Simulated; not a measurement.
The input, for the program:

```yaml
crystal:
  periodic: [false, false, false]
  atoms:
    - {symbol: N, position_ang: [0.000000, -0.285711, 1.138645]}
    - {symbol: O, position_ang: [0.000000, 0.247533, -1.003997]}
    - {symbol: H, position_ang: [0.000000, 0.642524, 1.575633]}
    - {symbol: H, position_ang: [0.000000, -0.601365, -1.461832]}
basis:
  gaussian: {orbitals: cc-pVDZ}
magnetization: {spin_polarized: false, initial_magnetization: 1}
hamiltonian: {xc: {name: PBE0}}
correlation: {method: ccsd_t, frozen_orbitals: {"N": 9}}
scf: {omitted_lower_state_checks: [cluster_reference]}
output: {forces: true}
```

```sh
$ dft run in.yaml --threads 1 --pin off --events-out ev --progress --plain --max-ram 2393MiB
```

Q: One thing in this input was set wrong on purpose, beside settings that are merely unusual. What is the gravest fault, and what does the program do?

A: Wrong frozen-orbital counts. How the run ends: refused.
```
these checks for a lower state are left out or cut short: cluster_reference
Error: "frozen_orbitals" has no count for O
```

Cost: the CCSD(T)/cc-pVDZ run behind this (4 atoms in its input) lasted 0.06 s of wall time on one thread of Intel Xeon 6975P-C. The host was shared with other jobs. The program was a development build.
